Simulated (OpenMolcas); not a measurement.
**HS (SMILES [SH]): levels of theory compared**

We compute a comparison of 6 runs (UHF/pcseg-0, U-r2SCAN/pcseg-0, UB3LYP/pcseg-0, UM06-2X/pcseg-0, UPBE0/pcseg-0, ROCCSD(T)/pcseg-0) of HS. 

Program for the calculation: OpenMolcas 26.06.

3 further runs of the same task are left out: 1 that didn't finish, 2 set aside as unsound or not needed.

## 1. The molecule

HS has 2 atoms, charge 0, and is taken as a doublet. SMILES: `[SH]`. The coordinates come from a PBE0-D4/def2-TZVP relaxation.

Bond lengths: S1–H2 1.346 Å.

## 2. A single-point energy at UHF/pcseg-0 (run 1)

run.input

```
* HS Hartree-Fock
&GATEWAY
BasLib
$CurrDir
Coord
2
angstrom
S        0.574560      -0.187810       0.295460
H       -0.574560       0.187810      -0.295460
Basis
pcseg-0
Group
NoSym
&SEWARD
&SCF
UHF
Spin
2
Thresholds
1e-10 1e-07 1e-07 1e-05
PrOrbitals
1 1
```

The basis set pcseg-0 is read from a file made from the Basis Set Exchange's data (not shown).

On the command line:

```bash
export MOLCAS_MEM=1860
pymolcas run.input > run.log
```

Output:

```text
--- Start Module: gateway ---
[...]
--- Stop Module: gateway /rc=_RC_ALL_IS_WELL_ ---
--- Start Module: seward ---
[...]
      Basis functions           15
--- Stop Module: seward /rc=_RC_ALL_IS_WELL_ ---
--- Start Module: scf ---
[...]
       Convergence after  11 Iterations
[...]
::    Total SCF energy                               -397.5728180120
[...]
      Total spin, S                                     0.5012799072
[...]
      Total electronic charge=   17.000000
      Total            charge=   -0.000000
[...]
      Dipole Moment (debye):
      Origin of the operator (angstrom)=    0.5394   -0.1763    0.2774
                   X= -1.3287E+00               Y=  4.3432E-01               Z= -6.8327E-01           Total=  1.5559E+00
      Quadrupole Moment (debye*angstrom):
[...]
--- Stop Module: scf /rc=_RC_ALL_IS_WELL_ ---
[...]
```

It took 1.8 s on 1 thread of Arm Neoverse V1, shared host; peak memory 0.37 GiB.

## 3. The energy at U-r2SCAN/pcseg-0 (run 2)

run.input

```
* HS Kohn-Sham DFT
>>> EXPORT MOLCAS_PRINT=2

&GATEWAY
 BASLIB
 $CurrDir
 COORD
 2
 angstrom
 S        0.574560      -0.187810       0.295460
 H       -0.574560       0.187810      -0.295460
 BASIS
 pcseg-0
 GROUP
 NoSym

&SEWARD
 GRIDINPUT
 Grid=UltraFine
 End of Grid

&SCF
 UHF
 SPIN
 2
 KSDFT
 2
 1.0 MGGA_X_R2SCAN
 1.0 MGGA_C_R2SCAN
 THRESHOLDS
 1e-10 1e-07 1e-07 1e-05
 PRORBITALS
 1 1
```

The basis set pcseg-0 is read from a file made from the Basis Set Exchange's data (not shown).

On the command line:

```bash
export MOLCAS_MEM=1860
pymolcas run.input > run.log
```

Output:

```text
--- Start Module: gateway ---
[...]
--- Stop Module: gateway /rc=_RC_ALL_IS_WELL_ ---
--- Start Module: seward ---
[...]
      Basis functions           15
--- Stop Module: seward /rc=_RC_ALL_IS_WELL_ ---
--- Start Module: scf ---
[...]
       Convergence after  29 Iterations
[...]
::    Total KS-DFT energy                            -398.2259808685
[...]
      Total spin, S                                     0.5005364603
[...]
      Total electronic charge=   17.000000
      Total            charge=   -0.000000
[...]
      Dipole Moment (debye):
      Origin of the operator (angstrom)=    0.5394   -0.1763    0.2774
                   X= -1.3494E+00               Y=  4.4108E-01               Z= -6.9390E-01           Total=  1.5801E+00
      Quadrupole Moment (debye*angstrom):
[...]
--- Stop Module: scf /rc=_RC_ALL_IS_WELL_ ---
[...]
```

Wall time 8.1 s (1 thread of Arm Neoverse V1, shared host); peak memory 0.37 GiB.

## 4. The energy at UB3LYP/pcseg-0 (run 3)

run.input

```
&GATEWAY
BASLIB=$CurrDir
COORD
2
angstrom
S        0.574560      -0.187810       0.295460
H       -0.574560       0.187810      -0.295460
BASIS=pcseg-0
GROUP=NoSym
&SEWARD
GRIDINPUT
Grid=UltraFine
End of Grid
&SCF
UHF
SPIN=2
KSDFT=B3LYP
THRESHOLDS=1e-10 1e-07 1e-07 1e-05
PRORBITALS=1 1
```

The basis set pcseg-0 is read from a file made from the Basis Set Exchange's data (not shown).

On the command line:

```bash
export MOLCAS_MEM=1860
pymolcas run.input > run.log
```

Output:

```text
--- Start Module: gateway ---
[...]
--- Stop Module: gateway /rc=_RC_ALL_IS_WELL_ ---
--- Start Module: seward ---
[...]
      Basis functions           15
--- Stop Module: seward /rc=_RC_ALL_IS_WELL_ ---
--- Start Module: scf ---
[...]
       Convergence after  10 Iterations
[...]
::    Total KS-DFT energy                            -398.2812772027
[...]
      Total spin, S                                     0.5003434239
[...]
      Total electronic charge=   17.000000
      Total            charge=   -0.000000
[...]
      Dipole Moment (debye):
      Origin of the operator (angstrom)=    0.5394   -0.1763    0.2774
                   X= -1.2161E+00               Y=  3.9752E-01               Z= -6.2537E-01           Total=  1.4241E+00
      Quadrupole Moment (debye*angstrom):
[...]
--- Stop Module: scf /rc=_RC_ALL_IS_WELL_ ---
[...]
```

Run time: 3.6 s. Hardware: 1 thread of Arm Neoverse V1, shared host; peak memory 0.37 GiB.

Runs 4 to 5 aren't shown in full; the table further down has their settings and results.

## 5. The energy at ROCCSD(T)/pcseg-0 (run 6)

run.input

```
&GATEWAY
  BasLib=$CurrDir
  Coord
  2
  angstrom
  S        0.574560      -0.187810       0.295460
  H       -0.574560       0.187810      -0.295460
  Basis=pcseg-0
  Group=NoSym

&SEWARD

&SCF
  UHF
  Spin=2
  Thresholds=1e-10 1e-07 1e-07 1e-05
  PrOrbitals=1 1

&RASSCF
  FileOrb=$Project.UnaOrb
  Spin=2
  Nactel=1 0 0
  Inactive=8
  Ras2=1
  OutOrbitals=Canonical
  OrbListing=Nothing

&MOTRA
  JobIph
  Frozen=5

&CCSDT
  CCT
  Triples=3
  Iterations=80
  Accuracy=1e-08
  Extrapolation=5 4
```

The basis set pcseg-0 is read from a file made from the Basis Set Exchange's data (not shown).

On the command line:

```bash
export MOLCAS_MEM=1860
pymolcas run.input > run.log
```

Output:

```text
--- Start Module: gateway ---
[...]
--- Stop Module: gateway /rc=_RC_ALL_IS_WELL_ ---
[...]
      Basis functions           15
[...]
       Convergence after  11 Iterations
[...]
::    Total SCF energy                               -397.5728180120
[...]
      Total spin, S                                     0.5012799072
[...]
      Number of active orbitals                  1
[...]
      Spin quantum number                      0.5
[...]
      Active orbitals                            1
[...]
      Number of CSFs                             1
[...]
      Number of root(s) required                 1
[...]
      Convergence after  5 iterations
[...]
      printout of CI-coefficients larger than  0.05 for root  1
      energy=    -397.572160
      conf/sym  1     Coeff  Weight
             1  u   1.00000 1.00000
      Natural orbitals and occupation numbers for root  1
      sym 1:   1.000000
      ************************************************************************************************************************
      *                                                    Final results                                                     *
[...]
::    RASSCF root number  1 Total energy:   -397.57216020
[...]
      Total electronic charge=   17.000000
      Total            charge=   -0.000000
[...]
      Dipole Moment (debye):
      Origin of the operator (angstrom)=    0.5394   -0.1763    0.2774
                   X= -1.3238E+00               Y=  4.3272E-01               Z= -6.8075E-01           Total=  1.5502E+00
      Quadrupole Moment (debye*angstrom):
[...]
--- Start Module: motra ---
[...]
      *** WARNING: Default frozen orbitals is overwritten by user input.
      *** Default values:   5
[...]
--- Stop Module: motra /rc=_RC_ALL_IS_WELL_ ---
--- Start Module: ccsdt ---
[...]
      Convergence after                    14  Iterations
      Total energy (diff) :    -397.62438455       0.00000000
[...]
 METHOD                       : CCSD+T(CCSD)+<T3(1)WT1>+<T3(1)UT2> = CCSD(T)
[...]
       CCSD     =      -397.6243845478857
[...]
--- Stop Module: ccsdt /rc=_RC_ALL_IS_WELL_ ---
[...]
```

Run time: 2.5 s. Hardware: 1 thread of Arm Neoverse V1, shared host; peak memory 0.37 GiB.

## 6. All runs side by side

```tsv
run	level	integration grid	frozen core orbitals	energy (Eh)	dipole moment (D)	HOMO energy (eV)	LUMO energy (eV)	wall time
1	UHF/pcseg-0	–	–	-397.572818	1.56	-10.28	0.30	1.8 s
2	U-r2SCAN/pcseg-0	UltraFine	–	-398.225981	1.58	-6.24	-5.39	8.1 s
3	UB3LYP/pcseg-0	UltraFine	–	-398.281277	1.42	-6.94	-4.80	3.6 s
4	UM06-2X/pcseg-0	UltraFine	–	-398.238237	1.52	-8.45	-3.37	14 s
5	UPBE0/pcseg-0	UltraFine	–	-398.113511	1.54	-7.27	-4.49	35 s
6	ROCCSD(T)/pcseg-0	–	5	-397.624683	–	–	–	2.5 s
```

## 7. What came out

```
             quantity          value
  run 6: total energy  -397.62468 Eh
run 6: (T) correction      -0.30 mEh
```

What this shows: Over runs 1, 2, 3, 4, 5 the dipole moment (its size) runs from 1.42 D (UB3LYP/pcseg-0) to 1.58 D (U-r2SCAN/pcseg-0). Totals of different functionals can't be ranked against each other. All runs together took 65 s, the longest 35 s.
